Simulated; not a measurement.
The input, for the program:

```yaml
crystal:
  periodic: [false, false, false]
  atoms:
    - {symbol: B, position_ang: [0.000000, 0.000000, -2.147800]}
    - {symbol: Al, position_ang: [0.000000, 0.000000, -0.109600]}
    - {symbol: Si, position_ang: [0.000000, 0.000000, 2.257400]}
basis:
  gaussian: {orbitals: cc-pVTZ}
total_charge: 1
magnetization: {spin_polarized: true, initial_magnetization: 1}
hamiltonian: {xc: {name: PBE}}
output: {orbitals: {seedname: orbitals}}
```

```sh
$ dft run in.yaml --threads 2 --pin off --events-out ev --progress --plain --max-ram 16896MiB --backend cuda --devices 0, --max-vram 18GiB
```

(1) Roughly how long does this take on 2 threads of AMD EPYC 7R13 with a shared H100 80 GB, shared host, and how much host memory?

```
760 factors; their error is unknown
mean field evaluation 1: about -15120.7352 eV, gradient 2.4e1 eV
mean field evaluation 2: about -15044.2822 eV, gradient 6.6e1 eV
mean field evaluation 4: about -15111.5743 eV, gradient 3.9e1 eV
mean field evaluation 8: about -15127.2083 eV, gradient 1.3e-1 eV
mean field evaluation 16: about -15128.2213 eV, gradient 4.4e-2 eV
mean field evaluation 32: about -15123.8575 eV, gradient 1.8e1 eV
mean field evaluation 64: about -15128.2302 eV, gradient 5.9e-4 eV
mean field evaluation 96: about -15128.1895 eV, gradient 5.6e-1 eV
mean field evaluation 128: about -15127.9341 eV, gradient 3.4e-1 eV
mean field evaluation 160: about -15127.1268 eV, gradient 5.6e0 eV
mean field evaluation 192: about -15126.8313 eV, gradient 3.8e0 eV
mean field evaluation 224: about -15127.6759 eV, gradient 2.1e0 eV
mean field -15128.23020067 eV, -555.9522055918 hartree, gradient 7.9e-6 eV, S^2 1.762106; 17 other end points of the search recorded, 0 dependent functions left out
reference -15128.23023671 eV, -555.9522069162 hartree; 16, 15 occupied and 82, 83 virtual orbitals, 760 factors
Total energy: -15128.23023671 eV, -555.9522069162 hartree
```

Answers

(1) 6.5 s wall and 0.82 GiB.
